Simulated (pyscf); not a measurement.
Single points on ωB97X-D3(BJ)/def2-SVP structures (PySCF, gas phase).

Question: `[NH][SiH2][F]` [doublet] + `[NH3]` -> `[NH2][SiH2][F]` + `[NH2]` [doublet]
Surface: doublet. Broken: H–N. Formed: H–N. Give ΔE‡ and ΔE from ωB97M-D3(BJ)/def2-TZVP, relative to the separated reactants.

Answer: ΔE‡ = 36.8 kJ/mol, ΔE = -20.0 kJ/mol. Zero-point energy shifts the barrier by -3.2 kJ/mol. It is a hydrogen abstraction, with an imaginary mode of 1759i cm⁻¹. On the product side the descent ends in a complex, 21.3 kJ/mol under the separated species and 77.6 kJ/mol under the saddle at ωB97X-D3(BJ)/def2-TZVP. •HN–SiH₂–F lies 73.9 kJ/mol over its isomer H₂N–SiH•–F (electronic energy, ωB97M-D3(BJ)/def2-TZVP). This is the saddle that the search found; another between the same sides may lie lower. The angle at the transferred H is 150°.
